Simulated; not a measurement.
Geometry (Å), basis STO-3G:
```xyz
10

N     -0.01146    -0.00904     1.39224
C      0.01264     0.00997    -1.53564
C     -0.00474     1.12266     0.67570
C     -0.00626    -1.13134     0.66106
C      0.00517    -1.15388    -0.73066
C      0.00673     1.16326    -0.71561
H     -0.00886     2.04845     1.25811
H     -0.01163    -2.06461     1.23139
H      0.00828    -2.14460    -1.19614
H      0.01118     2.15994    -1.16817
```

Output of a run of the program:

```
WARN dft: RAYON_NUM_THREADS=4 ignored (pool sized by the plan → 4); use --threads N
Functional definition: HF
integrals: 0.01 GiB planned
484 factors; integrals over basis functions are off by at most 3.7e-5 eV
mean field: 0.10 GiB planned
mean field evaluation 1: about -6604.9183 eV, gradient 2.9e1 eV
mean field evaluation 2: about -6605.1952 eV, gradient 2.9e1 eV
mean field evaluation 4: about -6608.1607 eV, gradient 2.3e0 eV
mean field evaluation 8: about -6608.1907 eV, gradient 6.6e-2 eV
mean field evaluation 16: about -6607.9241 eV, gradient 6.5e-1 eV
mean field -6608.19072428 eV, -242.8465299247 hartree, gradient 1.1e-6 eV, S^2 0.000000; 0 other end points of the search recorded, 0 dependent functions left out; unrestricted orbitals would lower it
6 core orbitals not correlated
reference -6608.19072428 eV, -242.8465299247 hartree; 15, 15 occupied and 13, 13 virtual orbitals, 484 factors
second order -9.03422510 eV of doubles, -0.00000000 eV of singles
coupled cluster: 0.06 GiB planned
cycle   1  -9.94958077 eV  change   -9.2e-1 eV  update   9.9e-2
cycle   2  -10.49331881 eV  change   -5.4e-1 eV  update   4.1e-2
cycle   3  -10.63032898 eV  change   -1.4e-1 eV  update   1.8e-2
cycle   4  -10.65059468 eV  change   -2.0e-2 eV  update   6.5e-3
cycle   5  -10.65077851 eV  change   -1.8e-4 eV  update   2.1e-3
cycle   6  -10.64935055 eV  change    1.4e-3 eV  update   7.1e-4
cycle   7  -10.64940013 eV  change   -5.0e-5 eV  update   2.4e-4
cycle   8  -10.64958250 eV  change   -1.8e-4 eV  update   7.2e-5
cycle   9  -10.64954471 eV  change    3.8e-5 eV  update   2.1e-5
cycle  10  -10.64953855 eV  change    6.2e-6 eV  update   7.7e-6
coupled cluster: 0.06 GiB planned
perturbative correction -0.29465687 eV, -0.0108284404 hartree
Total energy: -6619.13491970 eV, -243.2487216882 hartree
```

Write an input that produces this run.

One answer among several that fit: 
Input:
```yaml
crystal:
  periodic: [false, false, false]
  atoms:
    - {symbol: N, position_ang: [-0.01145875, -0.00903780, 1.39223881]}
    - {symbol: C, position_ang: [0.01263897, 0.00996867, -1.53563569]}
    - {symbol: C, position_ang: [-0.00474267, 1.12265867, 0.67570418]}
    - {symbol: C, position_ang: [-0.00625950, -1.13133635, 0.66105976]}
    - {symbol: C, position_ang: [0.00517208, -1.15387594, -0.73066420]}
    - {symbol: C, position_ang: [0.00673140, 1.16326450, -0.71560952]}
    - {symbol: H, position_ang: [-0.00886093, 2.04844858, 1.25811413]}
    - {symbol: H, position_ang: [-0.01162882, -2.06460934, 1.23139120]}
    - {symbol: H, position_ang: [0.00828127, -2.14459563, -1.19613558]}
    - {symbol: H, position_ang: [0.01117802, 2.15994364, -1.16816858]}
basis:
  gaussian:
    orbitals: STO-3G
total_charge: -1
magnetization: {spin_polarized: false}
correlation: {method: ccsd_t, electrons: outside_noble_gas}
```
